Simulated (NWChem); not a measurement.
**C2H2FOP (SMILES O=[PH]1C=C1F): name the method**

The species is C2H2FOP (7 atoms), meant as a singlet with charge 0. SMILES: `O=[PH]1C=C1F`. Geometry: relaxed at GFN2-xTB.

```xyz
7

O    -1.6094   -1.0720    1.0762
P    -0.5662   -0.0991    0.7854
C     0.8925   -0.3596   -0.2537
C    -0.0144    0.4361   -0.8357
F    -0.1657    1.0203   -2.0091
H    -0.3652    0.8994    1.7228
H     1.8285   -0.8251   -0.4859
```

Orbital energies are those of the mean-field step.

A calculation with NWChem 7.3.0 gave:

```json
{
  "total energy": "-591.5514 Eh",
  "dipole moment": "3.91 D",
  "HOMO energy": "-11.73 eV",
  "LUMO energy": "2.28 eV",
  "HOMO–LUMO gap": "14.01 eV",
  "largest force": "3.075 eV/Å"
}
```

Task: Which of these levels gave the numbers?
A. PBE0/def2-SVP
B. CCSD/STO-3G
C. HF/def2-SVPD
D. wB97X/pcseg-1

Result: C. The others give -584.7848 Eh (CCSD/STO-3G), -593.6075 Eh (wB97X/pcseg-1), -593.0472 Eh (PBE0/def2-SVP).

Timing: 4 timed runs behind this (inputs of 7 atoms) took 6.6 to 70 s of wall time each, on one thread of Intel Xeon 6975P-C (Granite Rapids). Launch command of the longest: `nwchem mymol.nw > mymol.out`. The hosts were shared with other jobs.
